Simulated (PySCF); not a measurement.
# [B2H4]− (SMILES B[BH2-]): UMP2/STO-6G

What is the energy change on altering one bond length of [B2H4]− at UMP2/STO-6G? The job is set up through a Python script.

The results are computed with PySCF 2.14.0.

8 further runs of the same task are left out: 8 set aside as unsound or not needed.

### Step 1. The structure to begin with

[B2H4]− has 6 atoms, charge -1, and is taken as a doublet. As SMILES, `B[BH2-]`. Geometry: relaxed at GFN2-xTB.

Bond lengths: B1–B2 1.583 Å, B1–H3 1.228 Å, B1–H4 1.229 Å, B2–H5 1.229 Å, B2–H6 1.228 Å. Angles: B1–B2–H5 124.8°, B1–B2–H6 125.3°, B2–B1–H3 125.2°, B2–B1–H4 125.2°, H5–B2–H6 109.9°, H3–B1–H4 109.6°.

### Step 2. A single-point energy at UMP2/STO-6G

job.py reads:

```python
from pyscf import gto, scf, mp

mol = gto.M(
    atom='''
B   -0.171550  -0.771400  -0.025300
B    0.169320   0.773700   0.027330
H   -0.580440  -1.438850   0.921010
H   -0.069910  -1.485390  -1.020680
H    0.575700   1.435470  -0.925390
H    0.076890   1.486470   1.023030
''',
    basis='sto-6g',
    charge=-1,
    verbose=3,
    spin=1,
    max_memory=1860,
)

hf = scf.UHF(mol)
hf.conv_tol = 1e-10
hf.kernel()
if not hf.converged:
    hf = hf.newton().run(hf.mo_coeff, hf.mo_occ)

pt = mp.MP2(hf, frozen=2).run()
etot = pt.e_tot
print('Final energy', etot)
```

Started as:

```sh
$ OMP_NUM_THREADS=1 python job.py
```

Standard output:

```text
converged SCF energy = -51.3752345659727  <S^2> = 0.75422507  2S+1 = 2.0042206
E(UMP2) = -51.4492676944745  E_corr = -0.0740331285018817
E(SCS-UMP2) = -51.4574219311186  E_corr = -0.0821873651458815
Final energy -51.44926769447455
```

Run time: 0.94 s. Hardware: 1 thread of Intel Xeon Platinum 8259CL at 2.50GHz (Skylake/Cascade Lake), shared host; peak memory 0.12 GiB.

### Step 3. The distorted shape, same level

calc.py reads:

```python
from pyscf import gto, scf, mp

mol = gto.M(
    atom='''
B       -0.191876      -0.628614       0.173759
B        0.148994       0.916486       0.226389
H       -0.600766      -1.296064       1.120069
H       -0.069910      -1.485390      -1.020680
H        0.555374       1.578256      -0.726331
H        0.056564       1.629256       1.222089
''',
    max_memory=1860,
    verbose=4,
    spin=1,
    basis='sto-6g',
    charge=-1,
)

mf = scf.UHF(mol)
mf.conv_tol = 1e-10
mf.kernel()
if not mf.converged:
    mf = mf.newton().run(mf.mo_coeff, mf.mo_occ)

pt = mp.MP2(mf, frozen=2).run()
energy = pt.e_tot
print(f'total energy: {energy:.8f} hartree')
```

Started as:

```sh
$ OMP_NUM_THREADS=1 python calc.py
```

Standard output:

```text
PySCF version 2.14.0

[INPUT] num. atoms = 6
[INPUT] num. electrons = 15
[INPUT] charge = -1
[INPUT] spin (= nelec alpha-beta = 2S) = 1
[INPUT] symmetry False subgroup None
[INPUT] Mole.unit = angstrom
[INPUT] Symbol           X                Y                Z      unit          X                Y                Z       unit  Magmom
[INPUT]  1 B     -0.191876000000  -0.628614000000   0.173759000000 AA   -0.362593089877  -1.187908298067   0.328356921678 Bohr   0.0
[INPUT]  2 B      0.148994000000   0.916486000000   0.226389000000 AA    0.281557854203   1.731907536998   0.427813207614 Bohr   0.0
[INPUT]  3 H     -0.600766000000  -1.296064000000   1.120069000000 AA   -1.135283204950  -2.449205999908   2.116623650615 Bohr   0.0
[INPUT]  4 H     -0.069910000000  -1.485390000000  -1.020680000000 AA   -0.132110753368  -2.806980288168  -1.928805660821 Bohr   0.0
[INPUT]  5 H      0.555374000000   1.578256000000  -0.726331000000 AA    1.049504756704   2.982471594452  -1.372566665781 Bohr   0.0
[INPUT]  6 H      0.056564000000   1.629256000000   1.222089000000 AA    0.106890468510   3.078847626804   2.309413509844 Bohr   0.0

nuclear repulsion = 21.8928050288407
number of shells = 10
number of NR pGTOs = 84
number of NR cGTOs = 14
basis = sto-6g
ecp = {}

[... 73 lines left out ...]
converged SCF energy = -51.3403463901984  <S^2> = 0.75649818  2S+1 = 2.0064877
[... 1 line left out ...]
******** <class 'pyscf.mp.ump2.UMP2'> ********
nocc = (np.int64(6), np.int64(5)), nmo = (12, 12)
frozen orbitals 2
E(UMP2) = -51.4195609215796  E_corr = -0.0792145313811726
E(SCS-UMP2) = -51.428327867676  E_corr = -0.0879814774775842
E_corr(same-spin) = -0.00816456943825723
E_corr(oppo-spin) = -0.0710499619429154
total energy: -51.41956092 hartree
```

Run time: 0.96 s. Hardware: 1 thread of Intel Xeon Platinum 8259CL at 2.50GHz (Skylake/Cascade Lake), shared host; peak memory 0.12 GiB.

### Step 4. Results

Level: UMP2/STO-6G, 2 core orbitals frozen.

| quantity | value |
| --- | --- |
| first shape: total energy | -51.44927 Eh |
| first shape: HOMO energy (Hartree–Fock orbitals) (highest over α and β) | 2.10 eV |
| first shape: LUMO energy (Hartree–Fock orbitals) (lowest over α and β) | 14.18 eV |
| first shape: correlation energy (2 core orbitals frozen) | -74.0 mEh |
| first shape: ⟨S²⟩ of the reference determinant | 0.754 |
| distorted shape: total energy | -51.41956 Eh |
| distorted shape: HOMO energy (Hartree–Fock orbitals) (highest over α and β) | 1.86 eV |
| distorted shape: LUMO energy (Hartree–Fock orbitals) (lowest over α and β) | 13.95 eV |
| distorted shape: correlation energy (2 core orbitals frozen) | -79.2 mEh |
| distorted shape: ⟨S²⟩ of the reference determinant | 0.756 |
| energy change with the B1–H4 bond stretched from 1.229 to 1.475 Å | 0.808 eV |

What this shows: With the B1–H4 bond stretched from 1.229 to 1.475 Å the energy rises by 0.81 eV (18.6 kcal/mol). The first shape isn't relaxed at this level, so the change isn't measured from a minimum. The minimal basis adds a large error of its own. Mulliken charges (first shape) of the mean-field density run from -0.21 on H4 to -0.08 on B1; they depend strongly on the basis. The HOMO (first shape) lies at positive energy, 2.10 eV: the electron is unbound at this level or held by a compact basis; values depend on the basis. The HOMO (distorted shape) lies at positive energy, 1.86 eV: the electron is unbound at this level or held by a compact basis; values depend on the basis.
